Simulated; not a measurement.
Antifluorite Na₂Se was calculated with G0W0@r²SCAN (plane waves, hard PAW, contour deformation, complete-basis limit).

Numerical settings: largest k mesh 6×6×6 (not extrapolated in the mesh).

Cell (measured lattice):

```cif
data_Na8Se4
_chemical_formula_sum 'Na8 Se4'
_space_group_name_H-M_alt 'Fm-3m'
_space_group_IT_number 225
_space_group_name_Hall '-F 4 2 3'
_cell_length_a 6.82320
_cell_length_b 6.82320
_cell_length_c 6.82320
_cell_angle_alpha 90.000
_cell_angle_beta 90.000
_cell_angle_gamma 90.000
loop_
_atom_site_label
_atom_site_type_symbol
_atom_site_symmetry_multiplicity
_atom_site_Wyckoff_symbol
_atom_site_fract_x
_atom_site_fract_y
_atom_site_fract_z
_atom_site_occupancy
Na1 Na 8 c 0.25000 0.25000 0.25000 1
Se1 Se 4 a 0.00000 0.00000 0.00000 1
```
(The calculation used a cell of 3 atoms; values per cell refer to that cell.)

Estimate the band gap that the calculation returns.


* **band gap**: 4.01 eV (direct)

Note: cell and atoms aren't relaxed at this level; the gap holds a correction of +0.16 eV to the complete basis.

Spin–orbit coupling is not included.

Computing time: about 2.8 core-hours (a rough figure).
